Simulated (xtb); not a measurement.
xtb input (GFN2-xTB):

```bash
xtb mol.xyz --gfn 2 --sp --chrg 1 --uhf 0
```
mol.xyz:
```
9

C     -1.07418128    -0.21162505    -0.02193321
O     -0.80426615    -1.25850516    -0.41995211
O      0.06884204     0.79292447     0.19070633
H     -1.99935379     0.30549760     0.23784596
C      1.50958716     0.37523867     0.11783599
H      2.04525726     1.24843873    -0.23885472
H      1.81242425     0.05625082     1.10994200
H      1.53355499    -0.43558812    -0.60121075
H     -0.12092511     1.56836467     0.75082691
```

End of the output:

```
         :::::::::::::::::::::::::::::::::::::::::::::::::::::
         ::                     SUMMARY                     ::
         :::::::::::::::::::::::::::::::::::::::::::::::::::::
         :: total energy             -14.435850560329 Eh    ::
         :: gradient norm              0.032920841955 Eh/a0 ::
         :: HOMO-LUMO gap              4.876450610436 eV    ::
         ::.................................................::
         :: SCC energy               -14.582691363642 Eh    ::
         :: -> isotropic ES            0.132082186925 Eh    ::
         :: -> anisotropic ES         -0.003692828993 Eh    ::
         :: -> anisotropic XC          0.007287593151 Eh    ::
         :: -> dispersion             -0.002598059492 Eh    ::
         :: repulsion energy           0.146840803313 Eh    ::
         :: add. restraining           0.000000000000 Eh    ::
         :: total charge               1.000000000000 e     ::
         :::::::::::::::::::::::::::::::::::::::::::::::::::::

           -------------------------------------------------
          |                Property Printout                |
           -------------------------------------------------

    * Orbital Energies and Occupations

         #    Occupation            Energy/Eh            Energy/eV
      -------------------------------------------------------------
         1        2.0000           -1.0069307             -27.4000
         2        2.0000           -0.9896826             -26.9306
         3        2.0000           -0.9221629             -25.0933
         4        2.0000           -0.9009012             -24.5148
         5        2.0000           -0.8506631             -23.1477
         6        2.0000           -0.8415120             -22.8987
         7        2.0000           -0.7915060             -21.5380
         8        2.0000           -0.7846601             -21.3517
         9        2.0000           -0.7762811             -21.1237
        10        2.0000           -0.7090317             -19.2937
        11        2.0000           -0.6981583             -18.9979
        12        2.0000           -0.6852371             -18.6463 (HOMO)
        13                         -0.5060309             -13.7698 (LUMO)
        14                         -0.3908638             -10.6359
Note: The following floating-point exceptions are signalling: IEEE_UNDERFLOW_FLAG IEEE_DENORMAL
normal termination of xtb
        15                         -0.2367101              -6.4412
        16                         -0.1369347              -3.7262
        17                         -0.0688690              -1.8740
        18                         -0.0434660              -1.1828
        19                          0.0164938               0.4488
        20                          0.0264307               0.7192
        21                          0.5505635              14.9816
      -------------------------------------------------------------
                  HL-Gap            0.1792063 Eh            4.8765 eV
             Fermi-level           -0.5956340 Eh          -16.2080 eV

     #   Z          covCN         q      C6AA      α(0)
     1   6 C        2.602     0.310    21.754     7.627
     2   8 O        0.856    -0.094    16.428     5.434
     3   8 O        2.459    -0.177    16.935     5.558
     4   1 H        0.924     0.156     1.349     1.816
     5   6 C        3.609    -0.026    21.566     6.707
     6   1 H        0.925     0.146     1.420     1.863
     7   1 H        0.925     0.134     1.502     1.917
     8   1 H        0.925     0.155     1.356     1.821
     9   1 H        0.804     0.394     0.496     1.106

 Mol. C6AA /au·bohr⁶  :        521.917614
 Mol. C8AA /au·bohr⁸  :      11099.282573
 Mol. α(0) /au        :         33.849787

Wiberg/Mayer (AO) data.
largest (>0.10) Wiberg bond orders for each atom

 ---------------------------------------------------------------------------
     #   Z sym  total        # sym  WBO       # sym  WBO       # sym  WBO
 ---------------------------------------------------------------------------
     1   6 C    3.864 --     2 O    2.156     4 H    0.911     3 O    0.764
     2   8 O    2.394 --     1 C    2.156     3 O    0.162
     3   8 O    2.591 --     5 C    0.832     9 H    0.815     1 C    0.764
                             2 O    0.162
     4   1 H    0.976 --     1 C    0.911
     5   6 C    3.779 --     7 H    0.970     8 H    0.964     6 H    0.964
                             3 O    0.832
     6   1 H    0.979 --     5 C    0.964
     7   1 H    0.982 --     5 C    0.970
     8   1 H    0.976 --     5 C    0.964
     9   1 H    0.845 --     3 O    0.815
 ---------------------------------------------------------------------------

Topologies differ in total number of bonds
Writing topology from bond orders to xtbtopo.mol

molecular dipole:
                 x           y           z       tot (Debye)
 q only:        0.211       1.306       0.661
   full:        0.030       1.646       0.864       4.726
molecular quadrupole (traceless):
                xx          xy          yy          xz          yz          zz
 q only:        5.611       0.339      -1.323      -0.459       2.169      -4.288
  q+dip:        4.298      -0.406      -0.904      -0.815       2.496      -3.395
   full:        4.745      -0.220      -1.593      -0.622       2.059      -3.152

           -------------------------------------------------
          | TOTAL ENERGY              -14.435850560329 Eh   |
          | GRADIENT NORM               0.032920841955 Eh/α |
          | HOMO-LUMO GAP               4.876450610436 eV   |
           -------------------------------------------------

------------------------------------------------------------------------
------------------------------------------------------------------------
 total:
 SCF:
```

It need not be the lowest isomer of its formula.
